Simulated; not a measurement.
Input (HF/6-31G*):

Input:
```yaml
crystal:
  periodic: [false, false, false]
  atoms:
    - {symbol: C, position_ang: [1.59577276, 0.60735249, -0.00303790]}
    - {symbol: C, position_ang: [0.14939776, 0.86597711, 0.00265968]}
    - {symbol: S, position_ang: [-0.77340361, -0.76710447, -0.00024781]}
    - {symbol: H, position_ang: [-2.01153521, -0.23982881, 0.00574246]}
    - {symbol: H, position_ang: [-0.16070442, 1.40486001, 0.89644844]}
    - {symbol: H, position_ang: [-0.16656328, 1.41134253, -0.88512502]}
    - {symbol: H, position_ang: [2.12416867, 0.42528553, 0.92200877]}
    - {symbol: H, position_ang: [2.11806883, 0.43203467, -0.93284027]}
basis:
  gaussian:
    orbitals: 6-31G*
hamiltonian:
  xc: {name: HF}
magnetization: {spin_polarized: true, initial_magnetization: 1}
relax: {f_tol: 0.003, max_steps: 120}
```

From the last part of the output:

```
these checks for a lower state are left out or cut short: starts, cluster_reference, orbital_swaps, neighbouring_geometries, increment
integrals: 0.01 GiB planned
676 factors; integrals over basis functions are off by at most 5.5e-4 eV
mean field: 0.18 GiB planned
mean field evaluation 32: about -12955.4517 eV, gradient 4.1e-3 eV
mean field -12955.45173339 eV, -476.1040696815 hartree, gradient 3.4e-5 eV, S^2 0.763900; 0 other end points of the search recorded, 0 dependent functions left out
the calculation of the forces begins
reference -12955.45173339 eV, -476.1040696815 hartree; 17, 16 occupied and 42, 43 virtual orbitals, 676 factors
relax step   3: F+E_penalty+E_count = -12955.45173339 eV  Δ(F+E_penalty+E_count) = -5.997e-3 eV  max|allowed force component| = 8.529e-2 eV/Å  Δτ_max = 0.0248 Å  (38 SCF iters, accepted)
these checks for a lower state are left out or cut short: starts, cluster_reference, orbital_swaps, neighbouring_geometries, increment
integrals: 0.01 GiB planned
676 factors; integrals over basis functions are off by at most 5.6e-4 eV
mean field: 0.18 GiB planned
mean field -12955.45214731 eV, -476.1040848926 hartree, gradient 1.8e-5 eV, S^2 0.763885; 0 other end points of the search recorded, 0 dependent functions left out
the calculation of the forces begins
reference -12955.45214731 eV, -476.1040848926 hartree; 17, 16 occupied and 42, 43 virtual orbitals, 676 factors
relax step   4: F+E_penalty+E_count = -12955.45214731 eV  Δ(F+E_penalty+E_count) = -4.139e-4 eV  max|allowed force component| = 2.944e-2 eV/Å  Δτ_max = 0.0053 Å  (34 SCF iters, accepted)
these checks for a lower state are left out or cut short: starts, cluster_reference, orbital_swaps, neighbouring_geometries, increment
integrals: 0.01 GiB planned
676 factors; integrals over basis functions are off by at most 5.6e-4 eV
mean field: 0.18 GiB planned
mean field -12955.45214721 eV, -476.1040848891 hartree, gradient 2.3e-5 eV, S^2 0.763847; 0 other end points of the search recorded, 0 dependent functions left out
the calculation of the forces begins
reference -12955.45214721 eV, -476.1040848891 hartree; 17, 16 occupied and 42, 43 virtual orbitals, 676 factors
relax step   5: F+E_penalty+E_count = -12955.45214721 eV  Δ(F+E_penalty+E_count) = +9.595e-8 eV  max|allowed force component| = 3.003e-2 eV/Å  Δτ_max = 0.0025 Å  (34 SCF iters, rejected (line search))
these checks for a lower state are left out or cut short: starts, cluster_reference, orbital_swaps, neighbouring_geometries, increment
integrals: 0.01 GiB planned
676 factors; integrals over basis functions are off by at most 5.6e-4 eV
mean field: 0.18 GiB planned
mean field -12955.45219492 eV, -476.1040866423 hartree, gradient 1.5e-5 eV, S^2 0.763867; 0 other end points of the search recorded, 0 dependent functions left out
the calculation of the forces begins
reference -12955.45219492 eV, -476.1040866423 hartree; 17, 16 occupied and 42, 43 virtual orbitals, 676 factors
relax step   6: F+E_penalty+E_count = -12955.45219492 eV  Δ(F+E_penalty+E_count) = -4.761e-5 eV  max|allowed force component| = 2.272e-3 eV/Å  Δτ_max = 0.0013 Å  (33 SCF iters, accepted)
integrals: 0.01 GiB planned
676 factors; integrals over basis functions are off by at most 5.6e-4 eV
mean field: 0.18 GiB planned
mean field evaluation 64: about -12955.4462 eV, gradient 5.5e-1 eV
mean field -12955.45219492 eV, -476.1040866423 hartree, gradient 1.5e-5 eV, S^2 0.763867; 1 other end points of the search recorded, 0 dependent functions left out
the calculation of the forces begins
reference -12955.45219492 eV, -476.1040866423 hartree; 17, 16 occupied and 42, 43 virtual orbitals, 676 factors
Total energy: -12955.45219492 eV, -476.1040866423 hartree
Atom 0 at     1.605363     0.625633    -0.003003 Å, force     0.001417    -0.000480    -0.000006 eV/Å
Atom 1 at     0.133474     0.865096     0.002709 Å, force    -0.001759    -0.002272    -0.000002 eV/Å
Atom 2 at    -0.763683    -0.746963    -0.000206 Å, force     0.000669    -0.000798    -0.000005 eV/Å
Atom 3 at    -1.999954    -0.261749     0.005625 Å, force    -0.000657    -0.000042     0.000002 eV/Å
Atom 4 at    -0.161593     1.416104     0.885088 Å, force     0.000452     0.001561     0.001522 eV/Å
Atom 5 at    -0.167377     1.422503    -0.873678 Å, force     0.000443     0.001572    -0.001514 eV/Å
Atom 6 at     2.117514     0.406296     0.915427 Å, force    -0.000278     0.000224     0.001345 eV/Å
Atom 7 at     2.111457     0.412998    -0.926353 Å, force    -0.000287     0.000234    -0.001341 eV/Å
Dipole moment:     0.003390     0.350198     0.001263 e Å
```
